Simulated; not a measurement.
Input for the program: R-CCSD(T)/aug-cc-pVDZ on H2O (SMILES O) with ghost functions, monomers drawn apart or pushed together.

Input:
```yaml
crystal:
  periodic: [false, false, false]
  atoms:
    - {symbol: O, position_ang: [-0.15034444, 0.43763072, -0.11457981]}
    - {symbol: H, position_ang: [0.49207440, 0.16848233, -0.77929745]}
    - {symbol: H, position_ang: [-0.52355021, -0.38205229, 0.22990852]}
basis:
  gaussian:
    orbitals: aug-cc-pVDZ
    ghost_atoms:
      - {symbol: C, position_ang: [0.00458516, 0.60717001, 2.41879472]}
      - {symbol: O, position_ang: [-0.39931194, -0.51337109, 2.57949786]}
      - {symbol: H, position_ang: [1.08408615, 0.84710345, 2.41999051]}
      - {symbol: H, position_ang: [-0.67750094, 1.46269446, 2.26739492]}
magnetization: {spin_polarized: false}
correlation: {method: ccsd_t, electrons: outside_noble_gas}
scf: {lower_state_search: off}
```

Output:

```
WARN dft: RAYON_NUM_THREADS=1 ignored (pool sized by the plan → 1); use --threads N
Functional definition: HF
these checks for a lower state are left out or cut short: stability, starts, cluster_reference, orbital_swaps, neighbouring_geometries, increment
integrals: 0.12 GiB planned
807 factors; integrals over basis functions are off by at most 9.9e-4 eV
mean field: 0.14 GiB planned
mean field evaluation 1: about -2067.3202 eV, gradient 3.3e1 eV
mean field evaluation 2: about -2067.3196 eV, gradient 3.3e1 eV
mean field evaluation 4: about -2069.1817 eV, gradient 1.5e0 eV
mean field evaluation 8: about -2069.1894 eV, gradient 5.9e-4 eV
mean field -2069.18944677 eV, -76.0413096219 hartree, gradient 2.1e-6 eV, S^2 0.000000; 0 other end points of the search recorded, 0 dependent functions left out
1 core orbitals not correlated
reference -2069.18944677 eV, -76.0413096219 hartree; 4, 4 occupied and 100, 100 virtual orbitals, 807 factors
second order -5.99759910 eV of doubles, -0.00000000 eV of singles
coupled cluster: 0.41 GiB planned
cycle   1  -6.05326204 eV  change   -5.6e-2 eV  update   5.2e-2
cycle   2  -6.17394651 eV  change   -1.2e-1 eV  update   1.4e-2
cycle   3  -6.20999322 eV  change   -3.6e-2 eV  update   7.1e-3
cycle   4  -6.20782877 eV  change    2.2e-3 eV  update   1.3e-3
cycle   5  -6.20741922 eV  change    4.1e-4 eV  update   4.9e-4
cycle   6  -6.20756563 eV  change   -1.5e-4 eV  update   1.4e-4
cycle   7  -6.20753857 eV  change    2.7e-5 eV  update   4.8e-5
cycle   8  -6.20751736 eV  change    2.1e-5 eV  update   1.6e-5
cycle   9  -6.20751447 eV  change    2.9e-6 eV  update   5.0e-6
perturbative correction -0.14550403 eV, -0.0053471743 hartree
Total energy: -2075.54246527 eV, -76.2747787455 hartree
Checks for a lower state left out: stability, starts, cluster_reference, orbital_swaps, neighbouring_geometries, increment
```

The calculation finished and met its thresholds.

Cost: around 3 core-seconds (rough).
